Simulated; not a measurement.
Input (revPBE/def2-TZVPD):

Input:
```yaml
crystal:
  periodic: [false, false, false]
  atoms:
    - {symbol: S, position_ang: [-0.00339682, -0.00829351, 1.17788329]}
    - {symbol: C, position_ang: [0.00170050, 1.27084117, -0.10510870]}
    - {symbol: C, position_ang: [-0.00115788, -1.20666460, -0.05900771]}
    - {symbol: C, position_ang: [0.00485736, 0.80468746, -1.38105410]}
    - {symbol: C, position_ang: [0.00306320, -0.63891180, -1.30946501]}
    - {symbol: H, position_ang: [0.00173214, 2.28649150, 0.27241401]}
    - {symbol: H, position_ang: [-0.00306457, -2.25722682, 0.20206005]}
    - {symbol: H, position_ang: [0.00490248, -1.27628193, -2.19279362]}
basis:
  gaussian:
    orbitals: def2-TZVPD
hamiltonian:
  xc: {name: revPBE}
total_charge: -1
output: {forces: true}
```

Output:

```
Functional definition: revPBE
integrals: 0.14 GiB planned
1142 factors; their error is unknown
mean field: 1.12 GiB planned
mean field evaluation 1: about -15015.2428 eV, gradient 7.3e1 eV
mean field evaluation 2: about -14737.8753 eV, gradient 2.4e2 eV
mean field evaluation 4: about -15023.1664 eV, gradient 5.0e1 eV
mean field evaluation 8: about -15029.8370 eV, gradient 6.8e-1 eV
mean field evaluation 16: about -15029.8047 eV, gradient 8.3e-3 eV
mean field -15029.80470253 eV, -552.3351352503 hartree, gradient 1.9e-5 eV, S^2 0.000000; 0 other end points of the search recorded, 0 dependent functions left out
the calculation of the forces begins
reference -15029.80477150 eV, -552.3351377849 hartree; 22, 22 occupied and 199, 199 virtual orbitals, 1142 factors
Total energy: -15029.80477150 eV, -552.3351377849 hartree
Atom 0 at    -0.003397    -0.008294     1.177883 Å, force    -0.000977     0.008100     0.342777 eV/Å
Atom 1 at     0.001700     1.270841    -0.105109 Å, force    -0.000503     0.159397     0.235741 eV/Å
Atom 2 at    -0.001158    -1.206665    -0.059008 Å, force    -0.001055    -0.092450     0.331322 eV/Å
Atom 3 at     0.004857     0.804687    -1.381054 Å, force     0.001120    -0.095981    -0.425963 eV/Å
Atom 4 at     0.003063    -0.638912    -1.309465 Å, force     0.001644     0.259451    -0.472305 eV/Å
Atom 5 at     0.001732     2.286491     0.272414 Å, force    -0.000058     0.309638     0.138685 eV/Å
Atom 6 at    -0.003065    -2.257227     0.202060 Å, force    -0.000712    -0.344919     0.115659 eV/Å
Atom 7 at     0.004902    -1.276282    -2.192794 Å, force     0.000541    -0.203235    -0.265915 eV/Å
Dipole moment:    -0.002372    -0.484699     0.639362 e Å
```

It need not be the lowest isomer of its formula. Whether it binds its extra electron was not tested at this geometry.
